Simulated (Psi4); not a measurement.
# CH2FN (SMILES [H]/N=C/F): PBE0/def2-SVP (sweep point 3)

What is the vertical ionisation energy of CH2FN at PBE0/def2-SVP (sweep point 3)? 

Program for the calculation: Psi4 1.11.

4 further runs of the same task are left out: 4 set aside as unsound or not needed.

## (1) The structure to begin with

CH2FN has 5 atoms, charge 0, and is taken as a singlet. SMILES: `[H]/N=C/F`. The shape is that of a PBE0-D4/def2-TZVP optimisation.

Bond lengths: N1–C2 1.242 Å, C2–F3 1.328 Å, N1–H4 1.016 Å, C2–H5 1.092 Å. Angles: N1–C2–F3 120.0°, N1–C2–H5 129.8°, F3–C2–H5 110.2°, C2–N1–H4 110.6°.

## (2) The energy at PBE0/def2-SVP (sweep point 3)

The input, calc.py:

```python
import psi4

psi4.set_memory('1600 MB')
psi4.set_num_threads(1)
psi4.core.set_output_file('psi4.out', False)

mol = psi4.geometry("""
0 1
N     -0.719900    -0.454400    -0.439800
C      0.296500    -0.034500     0.137300
F      1.242400    -0.884800     0.520800
H     -1.343900     0.314100    -0.667300
H      0.574800     0.986000     0.407600
units angstrom
symmetry c1
""")

options = {'basis': 'def2-SVP', 'reference': 'rks', 'puream': True, 'scf_type': 'pk', 'dft_radial_points': 99, 'dft_spherical_points': 590, 'd_convergence': 0.0001, 'e_convergence': 0.0001}
psi4.set_options(options)

e = psi4.energy('pbe0', molecule=mol)
print(f'total energy {e:.8f} hartree = {e * 27.211386:.5f} eV')
```

Launch:

```
$ python calc.py
```

psi4.out:

```text
[...]
  Running in c1 symmetry.
[...]
  Nuclear repulsion =   68.557568990751790
[...]
  Multiplicity = 1
[...]
  Nalpha       = 12
  Nbeta        = 12
[...]
    Number of basis functions: 52
[...]
   @RKS iter   1:  -193.37602258156184   -2.07804e-01   1.11971e-02 ADIIS/DIIS
[...]
   @RKS iter   6:  -193.52747058733021   -4.82168e-05   6.13175e-05 DIIS
[...]
    Orbital Energies [Eh]
    ---------------------
    Doubly Occupied:
       1A    -24.790847     2A    -14.391894     3A    -10.360500
       4A     -1.254548     5A     -0.943317     6A     -0.655913
       7A     -0.582241     8A     -0.519171     9A     -0.497756
      10A     -0.420113    11A     -0.339225    12A     -0.313800
[...]
  @RKS Final Energy:  -193.52747058733021
   => Energetics <=
    Nuclear Repulsion Energy =             68.5575689907517898
    One-Electron Energy =                -401.4228235588165035
    Two-Electron Energy =                 157.0142203593081263
    DFT Exchange-Correlation Energy =     -17.6764363785736407
    Empirical Dispersion Energy =           0.0000000000000000
    VV10 Nonlocal Energy =                  0.0000000000000000
    Total Energy =                       -193.5274705873302139
[...]
 Multipole Moments:
 ------------------------------------------------------------------------------------
     Multipole            Electronic (a.u.)      Nuclear  (a.u.)        Total (a.u.)
 ------------------------------------------------------------------------------------
 L = 1.  Multiply by 2.5417464519 to convert [e a0] to [Debye]
 Dipole X            :          2.0684851           -2.2130093           -0.1445242
 Dipole Y            :         -1.4064227            2.4948084            1.0883856
 Dipole Z            :          0.8946394           -0.8346456            0.0599938
 Magnitude           :                                                    1.0995771
[...]
```

Standard output:

```text
total energy -193.52747059 hartree = -5266.15070 eV
```

Wall time 8.1 s (1 thread of Intel Xeon Platinum 8259CL at 2.50GHz (Skylake/Cascade Lake), shared host); peak memory 0.61 GiB.

## (3) The doublet cation at the same level

The input, calc.py:

```python
import psi4

psi4.set_memory(1600000000)
psi4.set_num_threads(1)
psi4.set_output_file('ch2fn.out', False)

mol = psi4.geometry("""
1 2
N     -0.719900    -0.454400    -0.439800
C      0.296500    -0.034500     0.137300
F      1.242400    -0.884800     0.520800
H     -1.343900     0.314100    -0.667300
H      0.574800     0.986000     0.407600
symmetry c1
""")

options = {'reference': 'uks', 'puream': True, 'scf_type': 'pk', 'dft_radial_points': 99, 'dft_spherical_points': 590, 'd_convergence': 0.0001, 'e_convergence': 0.0001, 'maxiter': 150}
psi4.set_options(options)

e, wfn = psi4.energy("pbe0/def2-SVP", return_wfn=True)
print(f'total energy {e:.8f} hartree = {e * 27.211386:.5f} eV')
```

Launch:

```
$ python calc.py
```

ch2fn.out:

```text
[...]
  Running in c1 symmetry.
[...]
  Nuclear repulsion =   68.557568990751790
[...]
  Multiplicity = 2
[...]
  Nalpha       = 12
  Nbeta        = 11
[...]
    Number of basis functions: 52
[...]
   @UKS iter   1:  -193.05697508184474    1.11244e-01   5.88355e-03 ADIIS/DIIS
[...]
   @UKS iter   7:  -193.10772691443202   -7.39266e-05   3.87491e-05 DIIS
[...]
   @S^2 Observed:                7.604299761E-01
[...]
    Orbital Energies [Eh]
    ---------------------
    Alpha Occupied:
       1A    -25.091686     2A    -14.820125     3A    -10.702680
       4A     -1.550787     5A     -1.325651     6A     -0.975954
       7A     -0.922273     8A     -0.857184     9A     -0.795621
      10A     -0.752536    11A     -0.705056    12A     -0.687453
    Alpha Virtual:
      13A     -0.324169    14A     -0.185397    15A     -0.128672
      16A     -0.099435    17A      0.013294    18A      0.171134
      19A      0.199733    20A      0.203403    21A      0.281546
      22A      0.341290    23A      0.365923    24A      0.471701
      25A      0.471961    26A      0.635174    27A      0.710858
[...]
  @UKS Final Energy:  -193.10772691443202
   => Energetics <=
    Nuclear Repulsion Energy =             68.5575689907517898
    One-Electron Energy =                -393.4570311137874796
    Two-Electron Energy =                 149.1799478070054192
    DFT Exchange-Correlation Energy =     -17.3882125984017790
    Empirical Dispersion Energy =           0.0000000000000000
    VV10 Nonlocal Energy =                  0.0000000000000000
    Total Energy =                       -193.1077269144320212
[...]
 Multipole Moments:
 ------------------------------------------------------------------------------------
     Multipole            Electronic (a.u.)      Nuclear  (a.u.)        Total (a.u.)
 ------------------------------------------------------------------------------------
 L = 1.  Multiply by 2.5417464519 to convert [e a0] to [Debye]
 Dipole X            :          0.9847316           -2.2130093           -1.2282778
 Dipole Y            :         -1.1428648            2.4948084            1.3519435
 Dipole Z            :          0.3670727           -0.8346456           -0.4675729
 Magnitude           :                                                    1.8854819
[...]
```

The script printed:

```text
total energy -193.10772691 hartree = -5254.72890 eV
```

It took 13 s on 1 thread of Intel Xeon Platinum 8259CL at 2.50GHz (Skylake/Cascade Lake), shared host; peak memory 0.61 GiB.

## (4) Outcome

At PBE0/def2-SVP (sweep point 3):

| quantity | value |
| --- | --- |
| singlet CH2FN: total energy | -193.52747 Eh |
| singlet CH2FN: dipole moment | 2.79 D |
| singlet CH2FN: HOMO energy | -8.54 eV |
| singlet CH2FN: LUMO energy | 0.16 eV |
| singlet CH2FN: HOMO–LUMO gap | 8.69 eV |
| doublet cation: total energy | -193.10773 Eh |
| doublet cation: HOMO energy (highest over α and β) | -18.17 eV |
| doublet cation: LUMO energy (lowest over α and β) | -14.13 eV |
| doublet cation: ⟨S²⟩ | 0.760 |
| vertical ionisation energy (to the doublet cation) | 11.422 eV |

What this shows: The vertical ionisation energy comes to 11.42 eV (263 kcal/mol). The negative HOMO energy of the first species, 8.54 eV, lies 2.88 eV below that difference.
